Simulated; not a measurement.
System: 1T (CdI2-type) SnS2. Method: G0W0@r²SCAN (plane waves, hard PAW, contour deformation).

The same calculation (at the measured cell, 22.611 Å³/atom) with different numerical settings; throughout: k mesh 3×3×2:

```tsv
run	response cutoff (eV)	empty bands	quasiparticle gap on the mesh (eV)	quasiparticle gap at Γ (eV)	rough time
1	100	283	2.826	2.928	50 core-s
2	150	520	2.855	2.938	2 core-min
3	200	800	2.864	2.937	6 core-min
4	250	1119	2.869	2.937	10 core-min
5	300	1470	2.873	2.939	20 core-min
```

In the column quasiparticle gap on the mesh (eV) the first row differs from the last by -0.047 and the next to last by -0.004.

The last row is no converged limit: other settings stay fixed.

Spin–orbit coupling is not included.

Note: filled d or f shells below the valence bands can shift G0W0 gaps through exchange with them, which wasn't tested here.

The program is a code for electronic structure.
